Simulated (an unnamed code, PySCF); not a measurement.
Gas-phase reaction (SMILES): CC1CCCC1 + 6 C (CH4) → 6 CC (C2H6) [ethane]; bond separation energy.

Structures are relaxed separately at B3LYP-D3(BJ)/def2-TZVP in the unnamed code, one conformer each, not searched for the lowest. Valence correlation only, unless marked. No spin-orbit coupling. Non-relativistic. CBS(X,Y): correlation extrapolated as X^-3; Hartree-Fock from the larger set. The bracket is a focal-point correction in the basis named. Thermal terms are rigid-rotor harmonic-oscillator values from B3LYP-D3(BJ) frequencies (unnamed code or PySCF) at 298.15 K and 1 atm. 1 Eh = 627.5095 kcal/mol.

```csv
species,"E, RI-MP2/CBS(cc-pVTZ,cc-pVQZ)+[CCSD(T)-MP2]/cc-pVTZ (unnamed code) (Eh)","E, wB97M-V/def2-TZVPD (unnamed code) (Eh)",H - E (Eh)
CC1CCCC1,-235.55126,-235.81529,0.17577
C (CH4),-40.46125,-40.49098,0.04840
CC (C2H6),-79.71807,-79.79204,0.07887
```

Question: Work out ΔE and ΔH at 298.15 K at the first level, then ΔH at the second.

Answer: 
1. ΔE = [6×(-79.71807)] - [(-235.55126) + 6×(-40.46125)] = 0.01034 Eh = 6.5 kcal/mol at RI-MP2/CBS(cc-pVTZ,cc-pVQZ)+[CCSD(T)-MP2]/cc-pVTZ.
2. The terms H - E add up to 0.00705 Eh, so ΔH = (0.01034 + (0.00705))×627.5095 = 10.9 kcal/mol.
3. At wB97M-V/def2-TZVPD the same steps give ΔE = 5.6 and ΔH = 10.0 kcal/mol, a shift of -0.9 from the first level.
4. Tabulated enthalpies of formation (CC1CCCC1 -25.4 kcal/mol, CRC Handbook; C (CH4) -17.8 kcal/mol, ATcT 1.112; CC (C2H6) -20.0 kcal/mol, ATcT 1.112) give ΔH = 12.2, so the errors are -1.3 and -2.2 kcal/mol; the tables hold anharmonic motion, scalar relativity, and any other conformers, which both levels lack, and core correlation, which the frozen-core level lacks. G2/97 and CRC values are older and not checked against later work.
